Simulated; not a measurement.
Saddle point of C2H4ClF, closed shell (C₂H₄ClF (FCCCl) → C₂H₃Cl (C=CCl) + HF; bonds formed: F1–H8; bonds broken: F1–C2, C5–H8), PBE0-D4/def2-TZVP structure:

```
atom    x (Å)    y (Å)    z (Å)
  F1  -1.6713  -0.5513  -0.1379
  C2   0.1816  -0.6024  -0.3801
  H3   0.1392  -0.5326  -1.4592
  H4   0.2801  -1.5910   0.0495
  C5   0.4030   0.5226   0.4167
 Cl6   0.7429   2.0593  -0.3337
  H7   0.8395   0.4133   1.4012
  H8  -0.9150   0.2823   0.4435
```

Energies are electronic, without zero-point energy. Barriers and step energies count from the start structure reached by relaxing down the imaginary mode; all methods use the PBE0-D4 structures, on which another method's saddle can fall below an end. Program: an electronic-structure code. Basis: def2-TZVPP, with def2-QZVPP for the basis limit. Cores are frozen in the correlated methods. B3LYP uses VWN-RPA correlation. Extrapolation: Hartree–Fock as exp(−7.88 √X), correlation as X^−2.97.

```tsv
method	barrier (kcal/mol)	step energy (kcal/mol)
SPW92	53.90	14.76
PBE-D4	55.50	9.97
BLYP-D4	55.62	6.99
r2SCAN-D4	60.58	11.80
B97M-V	64.11	12.01
PBE0-D4	?	12.79
B3LYP-D4	?	9.73
r2SCAN0-D4	66.41	13.52
BHLYP-D4	?	13.15
CAM-B3LYP-D4	64.78	12.60
wB97X-V	66.50	14.75
wB97M-V	64.19	11.96
B2PLYP	63.74	9.74
PBE-QIDH	67.98	13.31
RPA on PBE	65.40	11.02
HF	81.93	14.07
MP2	66.14	8.87
CCSD	70.89	10.84
CCSD(T)	67.03	9.68
```

(1) Fill in the withheld barriers. (To be estimated.)

No T1 diagnostic of these runs exceeds 0.019.

## Answers

(1) The calculation gives: B3LYP-D4 62.23; BHLYP-D4 70.82; PBE0-D4 63.74 kcal/mol. Each is the energy of the saddle less that of the start structure, by the same method.

For comparison, the barrier by CCSD(T) at an estimated basis limit (MP2 extrapolated from triple and quadruple zeta, plus CCSD(T) − MP2 in triple zeta) is 65.91 kcal/mol.

For scale, one of the runs: CCSD(T)/def2-TZVPP, 191 basis functions, launched by `dft run in.yaml --threads 2 --pin off --events-out ev --progress --plain --max-ram 4352MiB`. The run took 58 s on 2 CPU threads of an Arm Neoverse V2 (shared host), with 2.2 GiB of host memory at its peak.
